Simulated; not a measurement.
`CC(=O)C=O` + `CC=O` → `CC(=O)CC=O` + `C=O` at 298.15 K and 1 bar (formal exchange of groups at a C–C bond).

Isolated molecules relaxed with PBE0-D4/def2-TZVP; ΔE leaves out vibrations. CCSD(T)/CBS is the MP2 limit (def2-TZVPP, def2-QZVPP) plus CCSD(T) − MP2 in def2-TZVPP, frozen cores. This one scheme is used for every species. Each species was taken in one conformer, which may not be the lowest.

```csv
species,CCSD(T)/CBS energy (Eh),H − E (kJ/mol),S (J/(mol·K))
`CC(=O)C=O`,-266.87948,188.8,315.2
`CC=O`,-153.66816,158.5,262.1
`CC(=O)CC=O`,-306.14617,266.9,351.4
`C=O`,-114.39408,80.1,218.6
```

H − E and S are ideal-gas, rigid-rotor, harmonic terms from PBE0-D4/def2-TZVP, for one conformer and one mirror image of each species. 1 Eh = 2625.50 kJ/mol, R = 8.31446 J/(mol·K).

By hand: ΔE, ΔH, ΔS and ΔG.

ΔE = (-306.14617) + (-114.39408) − (-266.87948) − (-153.66816) = 0.00739 Eh = 19.4 kJ/mol. Δ(H − E) = 266.9 + 80.1 − 188.8 − 158.5 = -0.3, so ΔH = 19.1 kJ/mol. ΔS = 351.4 + 218.6 − 315.2 − 262.1 = -7.3 J/(mol·K). ΔG = 19.1 − 298.15 × (-7.3)/1000 = 21.3 kJ/mol.

By hand: the equilibrium constant, and the temperature at which ΔG would vanish if ΔH and ΔS stayed fixed.

log₁₀ K = −ΔG/(RT ln 10) = -3.7. ΔH and −TΔS have one sign here, so there is no such temperature.

The number of gas molecules stays the same, so ΔS is small and ΔH decides. A doubt of 5 kJ/mol in ΔE shifts log₁₀ K by 0.9 here. Other conformers and mirror images would add mixing entropy, several J/(mol·K) or more a flexible species. Modes under 60 cm⁻¹, often nearly free rotors, make the harmonic entropy too high. These are equilibria of isolated gas molecules and say nothing of rates. Largest T1 diagnostic: 0.015 (customary marks: 0.02 for closed shells, 0.045 for open ones).

ΔS is within the doubt of such terms, so its sign, and with it that verdict, could turn.

Wall-clock times of runs on species here (4 to 12 atoms): PBE0-D4/def2-TZVPP single point (4 runs), 0.35 to 2.4 s each; MP2/def2-QZVPP single point (2 runs), 18 to 20 s each; PBE0-D4/def2-TZVP relaxation (4 runs), 4.1 to 37 s each; PBE0-D4/def2-TZVP vibrational analysis (4 runs), 4 s to 1.9 min each. They ran on 2 to 4 threads of various Arm Neoverse and Intel Xeon processors (where recorded). Some hosts were shared, and the program was a development build.
